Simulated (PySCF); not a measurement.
# M06-2X/STO-3G run of C2H− (SMILES [C-]#C)

Aim: the energy change on altering one bond length of C2H− at M06-2X/STO-3G, from 2 runs. The job is set up through a Python script.

Program for the calculation: PySCF 2.14.0.

12 further runs of the same task are left out: 1 that didn't finish, 11 set aside as unsound or not needed.

## Step 1: The structure to begin with

The species is C2H− (3 atoms), meant as a singlet with charge -1. SMILES: `[C-]#C`. Geometry: relaxed at PBE0-D4/def2-TZVPD.

Bond lengths: C1–C2 1.239 Å, C2–H3 1.071 Å. Angles: C1–C2–H3 180.0°.

## Step 2: The energy at M06-2X/STO-3G

Contents of job.py:

```python
from pyscf import gto, dft

molecule = gto.M(
    atom='''
C    0.629700   0.896400   0.445600
C   -0.029800  -0.042400  -0.020900
H   -0.599900  -0.854000  -0.424700
''',
    max_memory=1860,
    verbose=3,
    basis='sto-3g',
    charge=-1,
)

myscf = dft.RKS(molecule, xc='m06-2x')
myscf.conv_tol = 1e-10
myscf.grids.level = 5
myscf.kernel()
if not myscf.converged:
    myscf = myscf.newton().run(myscf.mo_coeff, myscf.mo_occ)

etot = myscf.e_tot
print('E(%s) = %.9f' % ('M06-2X', etot))
```

Run with:

```sh
$ OMP_NUM_THREADS=1 python job.py
```

Standard output:

```text
converged SCF energy = -75.5750138163099
E(M06-2X) = -75.575013816
```

It took 2.6 s on 1 thread of AMD EPYC 7R43 (Zen 3), shared host; peak memory 0.15 GiB.

## Step 3: The distorted shape at the same level

Contents of calc.py:

```python
from pyscf import gto, dft

mol = gto.M(
    atom='C 0.914747 1.302196 0.647498; C 0.255247 0.363396 0.180998; H -0.599900 -0.854000 -0.424700',
    charge=-1,
    verbose=3,
    spin=0,
    max_memory=1860,
    basis='sto-3g',
)

mf = dft.RKS(mol)
mf.xc = 'm06-2x'
mf.conv_tol = 1e-10
mf.grids.level = 5
mf.kernel()
if not mf.converged:
    mf = mf.newton().run(mf.mo_coeff, mf.mo_occ)

etot = mf.e_tot
print('E(%s) = %.9f' % ('M06-2X', etot))
```

Run with:

```sh
$ OMP_NUM_THREADS=1 python calc.py
```

Standard output:

```text
converged SCF energy = -75.4812043343301
E(M06-2X) = -75.481204334
```

Run time: 2.6 s. Hardware: 1 thread of AMD EPYC 7R43 (Zen 3), shared host; peak memory 0.16 GiB.

## Step 4: Summary of results

At M06-2X/STO-3G:

```
                                                              quantity         value
                                             first shape: total energy  -75.57501 Eh
                                              first shape: HOMO energy       4.19 eV
                                              first shape: LUMO energy      17.97 eV
    first shape: HOMO–LUMO gap (to an unbound level, set by the basis)      13.79 eV
                                         distorted shape: total energy  -75.48120 Eh
                                          distorted shape: HOMO energy       3.36 eV
                                          distorted shape: LUMO energy      12.70 eV
distorted shape: HOMO–LUMO gap (to an unbound level, set by the basis)       9.35 eV
     energy change with the C2–H3 bond stretched from 1.071 to 1.606 Å      2.553 eV
```

**Reading.** With the C2–H3 bond stretched from 1.071 to 1.606 Å the energy rises by 2.55 eV (59 kcal/mol). The first shape isn't relaxed at this level, so the change isn't measured from a minimum. The minimal basis adds a large error of its own. Mulliken charges (first shape) run from -0.48 on C1 to -0.06 on H3; they depend strongly on the basis. The HOMO (first shape) lies at positive energy, 4.19 eV; only total energies tell whether the electron is bound. Mulliken charges (distorted shape) run from -0.46 on C1 to -0.16 on H3; they depend strongly on the basis. The HOMO (distorted shape) lies at positive energy, 3.36 eV; only total energies tell whether the electron is bound.
